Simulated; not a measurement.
# Worked example: correlation energy of H₂B–NH⁺, triplet

Geometry: that of the H2B–NH, doublet, kept fixed.

```xyz
5

B     0.0000    0.0246    0.7072
N     0.0000   -0.0432   -0.6198
H     0.0000    1.1152    1.2324
H     0.0000   -0.9691    1.3860
H     0.0000    0.1907   -1.5912
```

Basis cc-pVTZ. Only valence electrons are correlated (noble-gas cores frozen), which leaves 10 electrons in 100 orbitals. R marks a restricted (for open shells ROHF) determinant, U an unrestricted one.

Full CI isn't at hand for all of this; UCCSDT(Q) serves as the reference, and is uncertain by about the last step of the cluster series.

Runs differ by some tens of microhartree through their thresholds and, for an open shell, their frozen cores, so steps under 0.03 kcal/mol mean nothing.

| level | total energy (hartree) |
| --- | --- |
| UHF | -80.517525 |
| UMP2 | -80.742372 |
| UCCSD | -80.778045 |
| UCCSD(T) | -80.785643 |
| UCCSDT | -80.786782 |
| UCCSDT(Q) | -80.787060 |

Problem. What is the correlation energy at UCCSDT(Q), and what share of it do UMP2 and UCCSDT recover?

Solution. E(corr) = -80.787060 − (-80.517525) = -0.269535 hartree = -7.334 eV. UMP2: -0.224847 / -0.269535 = 83.42 %. UCCSDT: -0.269257 / -0.269535 = 99.90 %.

Problem. By how many kcal/mol does UCCSD(T) miss UCCSDT(Q) (1 hartree = 627.509 kcal/mol), and which steps make up the rest?

Solution. -80.785643 − (-80.787060) = 0.001417 hartree = 0.89 kcal/mol. Steps: UCCSDT − UCCSD(T) = -0.71, UCCSDT(Q) − UCCSDT = -0.17 kcal/mol. Differences between like states or geometries often cancel part of this.

Time and hardware: 61 timed runs behind this (inputs of 5 atoms) needed 0.7 to 33 s of wall time each (median 3.1 s), on 1 to 2 threads of AMD EPYC 7R13, plus one NVIDIA H100 GPU for 46 of the runs. For example: CCSD(T)/cc-pVTZ (8 runs), 2.5 to 24 s each on 1 to 2 threads, plus one NVIDIA H100 GPU for 7 of the runs; CCSDT(Q)/cc-pVTZ (8 runs), 6 to 33 s each on one NVIDIA H100 GPU, with 2 threads. This isn't a like-for-like benchmark. The hosts and some GPUs were shared, so the times are rough. The program was a development build.
